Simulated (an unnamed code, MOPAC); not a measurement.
Molecule: PH₂, net charge 0, doublet state. SMILES: [PH2]
Geometry from a B3LYP-D3(BJ)/def2-TZVP (unnamed code) optimisation:
```
P
H 1 1.4234
H 1 1.4234 2 91.73
```
Charge 0, spin multiplicity 2.

Wanted: vertical ionisation energy to the singlet, in eV. Terms: non-relativistic; 6-31G* and kin with 6d, 5d where marked; spin-orbit terms left out; open shells spin-unrestricted; each state is the SCF solution reached for its charge and spin; no dispersion term unless named. Ab initio and DFT rows: single points at B3LYP-D3(BJ) geometries (unnamed code). Semi-empirical rows: differences of heats of formation at the shared geometry for vertical values.

```csv
species,coefficient,"E at PBE/6-31G* (unnamed code), Eh","E at PBE/def2-TZVPD (unnamed code), Eh","heat of formation at AM1 (MOPAC), kcal/mol"
"charge 1, singlet",+1,-341.94991,-341.98261,259.00
"charge 0, doublet",-1,-342.31538,-342.34881,36.33
```

 1 Eh = 27.2114 eV and 1 eV = 23.0605 kcal/mol.

Task: Compute it at each level from the table.

Result: 
- PBE/6-31G*: the sum of coefficient times E is 0.36547 Eh, or 9.945 eV. Result: 9.94 eV.
- PBE/def2-TZVPD: the sum of coefficient times E is 0.36620 Eh, or 9.965 eV. Result: 9.96 eV.
- AM1: the sum of coefficient times heat of formation is 222.67 kcal/mol, or 9.66 eV.
